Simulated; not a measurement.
Harmonic frequencies (cm⁻¹) at PBE0-D4/def2-TZVP from the program: 212, 235, 378, 656, 670, 902, 1010, 1121, 1197, 1311, 1455, 2137, 3234, 3426, 3861.

Each molecule was computed in one conformer, which needn't be the lowest.

Which molecule is it?
A. `C=CN=O`
B. `NC=C=O`
C. `N=C=CO`
D. `C=NC=O`

C.

Wall times of runs on species here: PBE0-D4/def2-TZVP vibrational analysis (4 runs), 28 to 96 s each. They ran on 2 to 4 threads of various Arm Neoverse and Intel Xeon processors. Shared hosts; development build.
